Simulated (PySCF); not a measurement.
Consider 2-methylaziridine, `C[C@@H]1CN1` (C3H7N). Numbering: `[CH3:1][C@@H:2]1[CH2:3][NH:4]1` These are map numbers, not IUPAC locants.

These are calculated values, ωB97X-D3(BJ)/ma-def2-TZVP in PySCF (grid level 2) at geometries from PBE0-D3(BJ)/def2-SVP. The prefix ma- adds one diffuse s and one diffuse p function on all atoms but H. ωB97X-D3(BJ) is ωB97X-V with D3(BJ) in place of VV10. Thermal corrections: PBE0-D3(BJ)/def2-SVP frequencies, unscaled, ideal gas at 298.15 K and 1 bar, quasi-RRHO entropy.

Problem. What are the vertical and the adiabatic ionisation energy for forming the radical cation?

Solution. 9.51 eV vertical and 8.89 eV adiabatic, the latter with zero-point energy.

Problem. Where does the unpaired spin of the relaxed radical cation sit?

Solution. N4 (amine nitrogen) 0.61, C3 (methylene carbon) 0.17, C2 (methine carbon) 0.14 (intrinsic atomic orbital populations).

Problem. What oxidation potential follows in acetonitrile (IEF-PCM), given that Fc+/Fc comes at 4.54 V absolute with this functional and basis?

Solution. In the gas phase ΔG of oxidation is 8.863 eV, and solvation is -19.4 kJ/mol for the parent and -259.9 kJ/mol for the product, so the absolute potential is 6.37 V, or 1.83 V against Fc+/Fc. Fc+/Fc in acetonitrile, 4.54 V, is ωB97X-D3(BJ)/ma-def2-TZVP on PBE0-D3(BJ)/def2-SVP structures with GFN2-xTB thermal terms. Benchmark calculations put it near 5.0 V in acetonitrile and DMSO, so it is about 0.5 V low, and the value against it can read up to that much too high. The solvent is electrostatics only, on gas-phase structures; the absolute scale refers to an electron at rest in vacuum.

Problem. How far is −ε(HOMO) from the vertical value by ΔSCF?

Solution. −ε(HOMO) = 9.55 eV, which is 0.04 eV above the ΔSCF value.

Cost: the PySCF run behind this (11 atoms in its input) took 11 min of wall time on one thread of Arm Neoverse V1, with a peak memory of 0.69 GiB. The host was shared with other jobs.
